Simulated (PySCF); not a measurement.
Gas-phase reaction: 4 C2H3Cl → 2 t-C2H2Cl2 + C4H2 + 6 H

Method: PySCF energies plus ideal-gas RRHO corrections (1 bar). † marks an energy on the PBE0/def2-TZVP geometry and frequencies; other levels use their own. Open shells (unrestricted): H (multiplicity 2); the rest are closed-shell singlets.

PBE/def2-SVP gives ΔH°(298 K) = 1620 kJ.

Question: What do LDA/def2-TZVP†, PBE0/def2-QZVP†, BLYP/def2-TZVP† give?

Answer: LDA/def2-TZVP†: 1782 kJ; PBE0/def2-QZVP†: 1659 kJ; BLYP/def2-TZVP†: 1639 kJ. For scale, ΔH°(298 K) is 1620 kJ at this level, 1687 kJ at ωB97M-V/def2-TZVP†, and runs from 1391 to 1865 kJ over the 20 levels computed († marks an energy on the PBE0/def2-TZVP geometry).
